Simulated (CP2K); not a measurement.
# C2F2O2 (SMILES O=C(F)C(=O)F) at 3 levels

Aim: a comparison of 3 runs (GFN2-xTB, PDG, IPEA1-xTB) of C2F2O2. 

The calculation is run with CP2K 2026.2.

5 further runs of the same task are left out: 2 that didn't finish, 3 set aside as unsound or not needed.

### 1 The molecule

C2F2O2: 6 atoms, total charge 0, spin state singlet. As SMILES, `O=C(F)C(=O)F`. Geometry: relaxed at GFN2-xTB. This is one conformer, not always the lowest.

Bond lengths: O1–C2 1.175 Å, C2–F3 1.341 Å, C2–C4 1.534 Å, C4–O5 1.175 Å, C4–F6 1.342 Å. Angles: O1–C2–F3 122.3°, O1–C2–C4 128.1°, F3–C2–C4 109.6°, C2–C4–O5 128.2°, C2–C4–F6 109.5°, O5–C4–F6 122.3°.

### 2 A single-point energy at GFN2-xTB (run 1)

File run.inp:

```
&GLOBAL
  PROJECT run
  RUN_TYPE ENERGY
  PRINT_LEVEL MEDIUM
&END GLOBAL
&FORCE_EVAL
  METHOD QS
  &DFT
    CHARGE 0
    MULTIPLICITY 1
    ! Quickstep
    &QS
      METHOD XTB
      EPS_DEFAULT 1.0E-10
      &XTB
        GFN_TYPE TBLITE
        &TBLITE
          METHOD GFN2
        &END TBLITE
        CHECK_ATOMIC_CHARGES F
      &END XTB
    &END QS
    &POISSON
      PERIODIC NONE
      POISSON_SOLVER ANALYTIC
    &END POISSON
    ! self-consistent field
    &SCF
      SCF_GUESS ATOMIC
      EPS_SCF 1.0E-07
      MAX_SCF 150
      ADDED_MOS 8
      &DIAGONALIZATION
        ALGORITHM STANDARD
      &END DIAGONALIZATION
      &MIXING
        METHOD DIRECT_P_MIXING
        ALPHA 0.4
      &END MIXING
    &END SCF
    &PRINT
      &MOMENTS
        PERIODIC F
        REFERENCE COM
        MAX_MOMENT 1
      &END MOMENTS
      &MO ON
        ENERGIES T
        OCCUPATION_NUMBERS T
        NDIGITS 6
        &EACH
          QS_SCF 0
        &END EACH
        ADD_LAST NUMERIC
      &END MO
      &HIRSHFELD OFF
      &END HIRSHFELD
    &END PRINT
  &END DFT
  ! atoms, cell and kinds
  &SUBSYS
    ! box in angstrom
    &CELL
      ABC [angstrom] 12.6 13.4 12
      PERIODIC NONE
    &END CELL
    &COORD
      O      5.018610     6.020350     5.010130
      C      5.911380     6.077900     5.772200
      F      6.415200     4.987470     6.369310
      C      6.677210     7.321060     6.241160
      O      7.581390     7.377570     6.989870
      F      6.162850     8.412530     5.654820
    &END COORD
  &END SUBSYS
&END FORCE_EVAL
```

Launch:

```
OMP_NUM_THREADS=1 cp2k.psmp -i run.inp -o run.out
```

The program printed:

```text
CP2K| version string:                                       CP2K version 2026.2
[...]
 GLOBAL| Method name                                                        CP2K
[...]
 GLOBAL| Run type                                                         ENERGY
[...]
                             - Atoms:                                          6
[...]
                             - Spherical basis functions:                     24
[...]
 Number of electrons:                                                         34
[...]
  *** SCF run converged in    14 steps ***
[...]
  Fermi energy:                                                -0.41793468875050
[...]
 TB_DIPOLE| Moment [Debye]         -0.00455462       0.00006271       0.00648140
 TB_DIPOLE| Derivative [a.u.]       0.00000000       0.00000000       0.00000000
[...]
 ENERGY| Total FORCE_EVAL ( QS ) energy [hartree]            -21.835189303388059
[...]
```

Run time: 0.26 s. Hardware: 1 thread of Arm Neoverse V1, shared host.

### 3 Energy and gradient at PDG (run 2)

File gas.inp:

```
&GLOBAL
    PROJECT gas
    RUN_TYPE ENERGY_FORCE
    PRINT_LEVEL MEDIUM
&END GLOBAL

&FORCE_EVAL
    METHOD QUICKSTEP
    &DFT
        # Quickstep
        &QS
            METHOD PDG
            EPS_DEFAULT 1.0E-10
            &SE
                &COULOMB
                    CUTOFF [angstrom] 50
                    RC_RANGE [angstrom] 0
                &END COULOMB
                &EXCHANGE
                    CUTOFF [angstrom] 50
                    RC_RANGE [angstrom] 0
                &END EXCHANGE
            &END SE
        &END QS
        # isolated system
        &POISSON
            PERIODIC NONE
            POISSON_SOLVER ANALYTIC
        &END POISSON
        # self-consistent field
        &SCF
            SCF_GUESS ATOMIC
            EPS_SCF 1.0E-07
            MAX_SCF 80
            ADDED_MOS 8
            &DIAGONALIZATION
                ALGORITHM STANDARD
            &END DIAGONALIZATION
            &MIXING
                METHOD DIRECT_P_MIXING
                ALPHA 0.4
            &END MIXING
        &END SCF
        # extra output
        &PRINT
            &MOMENTS
                PERIODIC F
                REFERENCE COM
                MAX_MOMENT 1
            &END MOMENTS
            &MO ON
                ENERGIES T
                OCCUPATION_NUMBERS T
                NDIGITS 6
                &EACH
                    QS_SCF 0
                &END EACH
                ADD_LAST NUMERIC
            &END MO
            &HIRSHFELD OFF
            &END HIRSHFELD
        &END PRINT
    &END DFT
    # atoms, cell and kinds
    &SUBSYS
        # vacuum box
        &CELL
            ABC 10.6 11.4 10
            PERIODIC NONE
        &END CELL
        &COORD
            SCALED T
            O    0.37911415   0.44038158   0.40101300
            C    0.46333774   0.44542982   0.47722000
            F    0.51086792   0.34977807   0.53693100
            C    0.53558585   0.55447895   0.52411600
            O    0.62088585   0.55943596   0.59898700
            F    0.48706132   0.65022193   0.46548200
        &END COORD
    &END SUBSYS
    &PRINT
        &FORCES ON
        &END FORCES
    &END PRINT
&END FORCE_EVAL
```

Launch:

```
OMP_NUM_THREADS=1 cp2k.psmp gas.inp > gas.out
```

The program printed:

```text
CP2K| version string:                                       CP2K version 2026.2
[...]
 GLOBAL| Method name                                                        CP2K
[...]
 GLOBAL| Run type                                                   ENERGY_FORCE
[...]
 *** WARNING in qs_environment.F:2210 :: More added MOs requested than     ***
 *** available. The full set of unoccupied MOs will be used. Use           ***
 *** 'ADDED_MOS -1' to always use all available MOs and to get rid of this ***
[...]
                             - Atoms:                                          6
[...]
                             - Spherical basis functions:                     24
[...]
 Number of electrons:                                                         34
[...]
     1 P_Mix/Diag. 0.40E+00    0.0     0.70744709       -56.9533546009 -5.70E+01
[...]
    19 DIIS/Diag.  0.76E-07    0.0     0.00000007       -63.2481969331 -5.68E-14
  *** SCF run converged in    19 steps ***
  Core-core repulsion energy [eV]:                           2808.28411115338076
  Core Hamiltonian energy [eV]:                             -2888.66573170832908
  Two-electron integral energy [eV]:                        -3281.37868885446505
  Electronic energy [eV]:                                   -4529.35507613556183
  Total energy [eV]:                                        -1721.07096498218107
  Atomic reference energy [eV]:                              1717.77300506056963
  Heat of formation [kcal/mol]:                               -76.05276854565373
[...]
 SE_DIPOLE| Moment [Debye]          0.00743848      -0.00039485      -0.01034877
 SE_DIPOLE| Derivative [a.u.]       0.00000000       0.00000000       0.00000000
 ENERGY| Total FORCE_EVAL ( QS ) energy [hartree]            -63.248196933119587
 FORCES| Atomic forces [hartree/bohr]
 FORCES|   Atom     x               y               z               |f|
 FORCES|      1 -4.36367101E-02 -9.09787239E-03 -3.61217353E-02   5.73734565E-02
 FORCES|      2  3.17521248E-02  3.59630365E-02  2.15351593E-02   5.25861247E-02
 FORCES|      3  1.09560269E-02 -5.51402173E-02  1.78864144E-02   5.89949312E-02
 FORCES|      4 -3.14778259E-02 -3.59610732E-02 -2.15556074E-02   5.24280127E-02
 FORCES|      5  4.37937365E-02  9.03020113E-03  3.54974322E-02   5.70920624E-02
 FORCES|      6 -1.13873522E-02  5.52059252E-02 -1.72416631E-02   5.89460848E-02
 FORCES| Sum    -8.88178420E-16 -5.55111512E-16 -3.33066907E-16
 FORCES| Total atomic force                                       1.09906472E-15
[...]
```

Wall time 0.28 s (1 thread of Arm Neoverse V1, shared host).

### 4 Energy and gradient at IPEA1-xTB (run 3)

File calc.inp:

```
&GLOBAL
 PROJECT_NAME calc
 RUN_TYPE ENERGY_FORCE
 PRINT_LEVEL HIGH
&END GLOBAL
&FORCE_EVAL
 METHOD QS
 &DFT
  &QS
   METHOD XTB
   EPS_DEFAULT 1.0E-14
   &XTB
    GFN_TYPE TBLITE
    &TBLITE
     METHOD IPEA1
    &END TBLITE
    CHECK_ATOMIC_CHARGES F
   &END XTB
  &END QS
  &POISSON
   PERIODIC NONE
   POISSON_SOLVER ANALYTIC
  &END POISSON
  &SCF
   SCF_GUESS ATOMIC
   EPS_SCF 1.0E-06
   MAX_SCF 150
   ADDED_MOS 2
   &DIAGONALIZATION
    ALGORITHM STANDARD
   &END DIAGONALIZATION
   &MIXING
    METHOD DIRECT_P_MIXING
    ALPHA 0.4
   &END MIXING
  &END SCF
  &PRINT
   &MOMENTS
    PERIODIC F
    REFERENCE COM
    MAX_MOMENT 1
   &END MOMENTS
   &MO ON
    ENERGIES T
    OCCUPATION_NUMBERS T
    NDIGITS 6
    &EACH
     QS_SCF 0
    &END EACH
    ADD_LAST NUMERIC
   &END MO
   &HIRSHFELD OFF
   &END HIRSHFELD
  &END PRINT
 &END DFT
 &SUBSYS
  &CELL
   ABC 14.6 15.4 14
   PERIODIC NONE
  &END CELL
  &COORD
   UNIT bohr
   O     -2.4109693    -1.2833697    -1.8823940
   C     -0.7238785    -1.1746160    -0.4422904
   F      0.2282033    -3.2352300     0.6860840
   C      0.7233305     1.1746160     0.4439156
   O      2.4319830     1.2814044     1.8587724
   F     -0.2486691     3.2371953    -0.6641065
  &END COORD
  &TOPOLOGY
   &CENTER_COORDINATES
   &END CENTER_COORDINATES
  &END TOPOLOGY
 &END SUBSYS
 &PRINT
  &FORCES ON
  &END FORCES
 &END PRINT
&END FORCE_EVAL
```

Launch:

```
OMP_NUM_THREADS=1 cp2k.psmp calc.inp > calc.out
```

The program printed:

```text
CP2K| version string:                                       CP2K version 2026.2
[...]
 GLOBAL| Method name                                                        CP2K
[...]
 GLOBAL| Run type                                                   ENERGY_FORCE
[...]
                             - Atoms:                                          6
[...]
                             - Spherical basis functions:                     30
[...]
 Number of electrons:                                                         34
[...]
  *** SCF run converged in    16 steps ***
[...]
  Fermi energy:                                                -0.39003217954129
[...]
 TB_DIPOLE| Moment [Debye]         -0.00543387       0.00001095       0.00738767
 TB_DIPOLE| Derivative [a.u.]       0.00000000       0.00000000       0.00000000
[...]
 ENERGY| Total FORCE_EVAL ( QS ) energy [hartree]            -25.024928626149638
 FORCES| Atomic forces [hartree/bohr]
 FORCES|   Atom     x               y               z               |f|
 FORCES|      1 -1.01268789E-03  2.65418549E-03 -1.05164213E-03   3.02922243E-03
 FORCES|      2  5.72825943E-03  2.90996517E-03  4.15387049E-03   7.65084920E-03
 FORCES|      3  2.26821580E-04  1.01355256E-02 -1.24121944E-03   1.02137629E-02
 FORCES|      4 -5.43523405E-03 -2.93272494E-03 -4.27447124E-03   7.51090868E-03
 FORCES|      5  6.51774672E-04 -2.64378186E-03  1.07409961E-03   2.92712875E-03
 FORCES|      6 -1.58933743E-04 -1.01231695E-02  1.33936271E-03   1.02126252E-02
 FORCES| Sum     4.78539734E-16 -3.26128013E-16  3.58003557E-16
 FORCES| Total atomic force                                       6.80827662E-16
 *** WARNING in force_env_methods.F:472 :: To print the stress tensor ***
 *** switch on the virial evaluation with the keyword: STRESS_TENSOR  ***
[...]
```

Run time: 0.4 s. Hardware: 1 thread of Arm Neoverse V1, shared host.

### 5 All runs side by side

```
run      level      task  iteration cap  energy (Eh)  dipole moment (D)  HOMO energy (eV)  LUMO energy (eV)  wall time
  1   GFN2-xTB    energy            150   -21.835189               0.01            -13.51            -10.49     0.26 s
  2        PDG  gradient             80   -63.248197               0.01            -12.46             -1.24     0.28 s
  3  IPEA1-xTB  gradient            150   -25.024929               0.01            -13.83             -9.74      0.4 s
```

### 6 Outcome

| quantity | value |
| --- | --- |
| run 3: total energy | -25.02493 Eh |
| run 3: dipole moment (from atomic charges alone) | 0.01 D |
| run 3: HOMO energy | -13.83 eV |
| run 3: LUMO energy | -9.74 eV |
| run 3: HOMO–LUMO gap | 4.09 eV |
| run 3: largest force on an atom | 0.525 eV/Å |

In words: Force-field and semi-empirical energies have zeros of their own, so their totals don't compare. All runs together took 0.94 s, the longest 0.4 s.
